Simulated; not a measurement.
Two structures of C2H6FO (charge -1), closed shell, reached by relaxing down either side of one saddle point (PBE0-D4/def2-TZVPD). Energies are electronic, without zero-point energy. Computed with an electronic-structure code (basis: def2-TZVPPD and def2-QZVPPD); correlated methods freeze the cores. Extrapolation: Hartree–Fock as exp(−7.88 √X), correlation as X^−2.97. First:

F1  (-0.076, -1.913, -1.384)
C2  (-0.262, -0.892, -0.411)
C3  (0.721, 0.220, -0.577)
O4  (-0.743, 1.210, 1.692)
H5  (-1.286, -0.532, -0.515)
H6  (-0.166, -1.361, 0.569)
H7  (0.468, 0.935, 0.232)
H8  (1.749, -0.141, -0.463)
H9  (0.619, 0.696, -1.558)
H10  (-1.023, 1.778, 2.416)
(Å)

Second:

```json
{"atom": "F1", "x (Å)": "0.7186", "y (Å)": "-2.3524", "z (Å)": "-1.6737"}
{"atom": "C2", "x (Å)": "-0.4382", "y (Å)": "0.0238", "z (Å)": "0.4616"}
{"atom": "C3", "x (Å)": "0.6384", "y (Å)": "0.2720", "z (Å)": "-0.5491"}
{"atom": "O4", "x (Å)": "-0.7250", "y (Å)": "1.2126", "z (Å)": "1.2253"}
{"atom": "H5", "x (Å)": "-1.3476", "y (Å)": "-0.3153", "z (Å)": "-0.0502"}
{"atom": "H6", "x (Å)": "-0.1258", "y (Å)": "-0.7828", "z (Å)": "1.1367"}
{"atom": "H7", "x (Å)": "1.5647", "y (Å)": "0.5875", "z (Å)": "-0.0558"}
{"atom": "H8", "x (Å)": "0.7980", "y (Å)": "-0.6952", "z (Å)": "-1.0963"}
{"atom": "H9", "x (Å)": "0.3356", "y (Å)": "1.0591", "z (Å)": "-1.2489"}
{"atom": "H10", "x (Å)": "-1.4185", "y (Å)": "0.9906", "z (Å)": "1.8506"}
```

Question: Which bonds change from the first to the second?

Answer: [C₂H₅F ([CH3][CH2][F]) + OH]⁻ → [C₂H₆O ([CH3][CH2][OH]) + F]⁻; bonds formed: C2–O4; bonds broken: F1–C2.

Question: Give the saddle point's structure and its height above each. (An estimate is asked for; the value comes from the calculation.)

Answer: The calculation gives: 63.6 kJ/mol above the first and 124.9 kJ/mol above the second (CCSD(T) at an estimated basis limit (MP2 extrapolated from triple and quadruple zeta, plus CCSD(T) − MP2 in triple zeta)).
```xyz
10
angstrom
F -0.2873 -1.8240 -1.0744
C -0.3330 -0.4188 0.0342
C 0.8116 0.3022 -0.6006
O -0.6105 1.0441 1.4097
H -1.3418 -0.2061 -0.2659
H -0.1615 -1.0620 0.8771
H 1.0375 1.2103 -0.0407
H 1.6887 -0.3486 -0.6266
H 0.5652 0.5592 -1.6336
H -1.3687 0.7433 1.9209
```

T1 diagnostic: at most 0.020.

Labels in which every atom is bracketed show which atoms are joined, not bond orders.

For scale, one of the runs: CCSD(T)/def2-TZVPPD, 256 basis functions, launched by `dft run in.yaml --threads 4 --pin off --events-out ev --progress --plain --max-ram 9574MiB`. The run took 87 s on 4 CPU threads of a Oxide Virtual Turin-like (shared host), with 6.2 GiB of host memory at its peak.
